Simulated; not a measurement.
A nudged elastic band was laid between two geometries of C₂H₂ClNO (7 atoms, charge 0, multiplicity 1).

Level of theory: RKS PBE0-D4/STO-3G.

```
movable images  : 7
climbing image  : yes
spring          : 5.0 eV/Å²
optimiser       : quadratic models (default)
start path      : through a guess of the saddle point
force threshold : 0.05 eV/Å
iteration limit : 60
end points      : relaxed
```

Image 0:

```xyz
7
Properties=species:S:1:pos:R:3
N -0.879 1.047 0.529
C -0.043 0.071 0.360
Cl 0.810 -0.840 1.684
C 0.309 -0.417 -1.059
O 1.100 -1.346 -1.302
H -0.994 1.239 1.574
H -0.242 0.178 -1.832
```

Image 8:

```xyz
7
Properties=species:S:1:pos:R:3
N -0.707 0.881 1.142
C 0.054 -0.026 0.599
Cl 1.025 -1.085 1.681
C 0.249 -0.338 -0.901
O 0.993 -1.230 -1.343
H -1.183 1.384 0.321
H -0.369 0.346 -1.544
```

(1) Which bonds break or form, and what moves?

(2) Give the energies along the band, and the barrier.

(3) What is the geometry of the highest image?

(4) What are the harmonic wavenumbers there?

Results:

(1) No bond is made or broken. The dihedral H6–N1–C2–Cl3 changes from 0 to -180° by way of a nearly straight angle H6–N1–C2 (up to 174°), not by a turn about the bond.

(2) The forces met the threshold. The highest image is number 4 of 0 to 8, 28.5 kcal/mol above the first end and 23.7 kcal/mol above the last; the last end lies 4.8 kcal/mol above the first. A vibrational analysis at the climbing image gives one clearly imaginary mode, 945i cm⁻¹: a first-order saddle point. Limits of this set-up: minimal basis.

```csv
image,path coordinate (Å),energy (kcal/mol),angle H6–N1–C2 (°)
0,0.00,0.0,109
1,0.25,2.2,118
2,0.51,9.6,133
3,0.76,21.9,157
4,1.02,28.5,174
5,1.29,21.7,145
6,1.56,11.0,122
7,1.84,6.1,110
8,2.11,4.8,106
```

(3) 
```xyz
7
Properties=species:S:1:pos:R:3:forces:R:3
N -0.710 0.915 0.857 0.01 0.00 -0.02
C -0.007 -0.012 0.466 0.00 0.02 0.00
Cl 0.855 -1.210 1.625 0.01 -0.02 0.01
C 0.333 -0.405 -1.012 -0.03 0.01 0.01
O 1.080 -1.343 -1.330 0.02 -0.03 -0.01
H -1.304 1.713 1.087 -0.01 0.01 0.01
H -0.185 0.273 -1.740 0.00 0.01 0.00
```

(4) 945i, 106, 196, 425, 442, 595, 597, 616, 943, 1072, 1423, 1861, 2059, 3266, 4016 cm⁻¹.

Time of the run: 2.3 min on 1 thread of Arm Neoverse V1 (shared host), peak memory 0.093 GiB.
